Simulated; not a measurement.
Stretching the Al1–H2 bond in AlH (multiplicity 1 held). Energies count from the point at 1.662 Å.


R- and RO- levels are restricted; in cc, def2 and unpolarised 6-31G sets they are followed outwards from rest. Active spaces are followed from rest. Full CI gives the lowest state of the spin. Curves can end on different states.

Correlated levels freeze the cores.

The values were computed with an electronic-structure code. Each number belongs to the level named beside it.

Energies in eV.

```json
[
 {"R (Å)": "1.330", "R-HF/cc-pV(T+d)Z": "0.85", "R-CCSD(T)/cc-pV(T+d)Z": "0.84", "SC-NEVPT2 on CASSCF(4,5)/cc-pV(T+d)Z": "0.86", "FCI/cc-pV(T+d)Z": "0.84"},
 {"R (Å)": "1.496", "R-HF/cc-pV(T+d)Z": "0.15", "R-CCSD(T)/cc-pV(T+d)Z": "0.15", "SC-NEVPT2 on CASSCF(4,5)/cc-pV(T+d)Z": "0.16", "FCI/cc-pV(T+d)Z": "0.15"},
 {"R (Å)": "1.662", "R-HF/cc-pV(T+d)Z": "0.00", "R-CCSD(T)/cc-pV(T+d)Z": "0.00", "SC-NEVPT2 on CASSCF(4,5)/cc-pV(T+d)Z": "0.00", "FCI/cc-pV(T+d)Z": "0.00"},
 {"R (Å)": "1.828", "R-HF/cc-pV(T+d)Z": "0.14", "R-CCSD(T)/cc-pV(T+d)Z": "0.12", "SC-NEVPT2 on CASSCF(4,5)/cc-pV(T+d)Z": "0.11", "FCI/cc-pV(T+d)Z": "0.12"},
 {"R (Å)": "1.994", "R-HF/cc-pV(T+d)Z": "0.42", "R-CCSD(T)/cc-pV(T+d)Z": "0.38", "SC-NEVPT2 on CASSCF(4,5)/cc-pV(T+d)Z": "0.36", "FCI/cc-pV(T+d)Z": "0.38"},
 {"R (Å)": "2.244", "R-HF/cc-pV(T+d)Z": "0.95", "R-CCSD(T)/cc-pV(T+d)Z": "0.87", "SC-NEVPT2 on CASSCF(4,5)/cc-pV(T+d)Z": "0.83", "FCI/cc-pV(T+d)Z": "0.87"},
 {"R (Å)": "2.493", "R-HF/cc-pV(T+d)Z": "1.51", "R-CCSD(T)/cc-pV(T+d)Z": "1.37", "SC-NEVPT2 on CASSCF(4,5)/cc-pV(T+d)Z": "1.30", "FCI/cc-pV(T+d)Z": "1.36"},
 {"R (Å)": "2.909", "R-HF/cc-pV(T+d)Z": "2.38", "R-CCSD(T)/cc-pV(T+d)Z": "2.09", "SC-NEVPT2 on CASSCF(4,5)/cc-pV(T+d)Z": "1.99", "FCI/cc-pV(T+d)Z": "2.08"},
 {"R (Å)": "3.324", "R-HF/cc-pV(T+d)Z": "3.12", "R-CCSD(T)/cc-pV(T+d)Z": "2.59", "SC-NEVPT2 on CASSCF(4,5)/cc-pV(T+d)Z": "2.48", "FCI/cc-pV(T+d)Z": "2.58"},
 {"R (Å)": "3.823", "R-HF/cc-pV(T+d)Z": "3.84", "R-CCSD(T)/cc-pV(T+d)Z": "2.85", "SC-NEVPT2 on CASSCF(4,5)/cc-pV(T+d)Z": "2.82", "FCI/cc-pV(T+d)Z": "2.92"},
 {"R (Å)": "4.488", "R-HF/cc-pV(T+d)Z": "4.58", "R-CCSD(T)/cc-pV(T+d)Z": "2.72", "SC-NEVPT2 on CASSCF(4,5)/cc-pV(T+d)Z": "2.99", "FCI/cc-pV(T+d)Z": "3.08"},
 {"R (Å)": "5.319", "R-HF/cc-pV(T+d)Z": "5.24", "R-CCSD(T)/cc-pV(T+d)Z": "2.32", "SC-NEVPT2 on CASSCF(4,5)/cc-pV(T+d)Z": "3.05", "FCI/cc-pV(T+d)Z": "3.12"},
 {"R (Å)": "6.648", "R-HF/cc-pV(T+d)Z": "5.85", "R-CCSD(T)/cc-pV(T+d)Z": "2.02", "SC-NEVPT2 on CASSCF(4,5)/cc-pV(T+d)Z": "3.06", "FCI/cc-pV(T+d)Z": "3.13"}
]
```

Doubts at one or more of the structures used: a restricted determinant that unrestricted orbitals would lower (R-HF/cc-pV(T+d)Z, R-CCSD(T)/cc-pV(T+d)Z); T1 above 0.05 (R-CCSD(T)/cc-pV(T+d)Z); other coupled-cluster roots lie near (R-CCSD(T)/cc-pV(T+d)Z).
